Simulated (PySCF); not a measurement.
C₃H₇P.
Numbering: `[CH2:1]=[CH:2][PH:3][CH3:4]` (hydrogens: H5, H6 on C1; H7 on C2; H8 on P3; H9, H10, H11 on C4)

Computed with PBE0-D3(BJ)/def2-SVP geometry optimisation, gas phase in PySCF 2.14.0.

Task: What internal coordinates does the optimisation give?

Result: 
| bond | length (bohr) |
| --- | --- |
| C1=C2 | 2.525 |
| C2–P3 | 3.441 |
| P3–C4 | 3.509 |
| C1–H5 | 2.069 |
| C1–H6 | 2.069 |
| C2–H7 | 2.076 |
| P3–H8 | 2.700 |
| C4–H9, C4–H10, C4–H11 | 2.079 |

Bonds in one row agree within 0.02 bohr and their mean is given. A selection of angles:
| angle | degrees |
| --- | --- |
| C2–C1–H5 | 121.7 |
| C2–C1–H6 | 121.4 |
| H5–C1–H6 | 116.8 |
| C1–C2–P3 | 126.7 |
| C1–C2–H7 | 118.8 |
| P3–C2–H7 | 114.3 |
| C2–P3–C4 | 100.5 |
| C2–P3–H8 | 97.0 |
| C4–P3–H8 | 98.1 |
| P3–C4–H9 | 113.2 |
| P3–C4–H10 | 108.9 |
| H9–C4–H10 | 109.4 |
| H10–C4–H11 | 107.5 |

Torsions: C1–C2–P3–C4 118° (anticlinal). The mirror-image conformer, all signs reversed, is as good.

The 2 C–P bonds span 1.821 Å (C2–P3, drawn single) to 1.857 Å (P3–C4, drawn single), a spread of 0.036 Å. P3 (phosphine phosphorus) is pyramidal (angles 100.5°, 98.1° and 97.0°, sum 295.6°, 0.81 Å off the plane of its three neighbours).

Point group: C1 (no symmetry element, even within 0.4 Å). Not checked by PBE0-D3(BJ)/def2-SVP frequencies. One conformer, not necessarily the lowest.

Cost: the PBE0-D3(BJ)/def2-SVP geometry optimisation behind this (11 atoms in its input) took 10 s on one thread of Intel Xeon 6975P-C, with a peak memory of 0.39 GiB. The host was shared, so the time is rough.
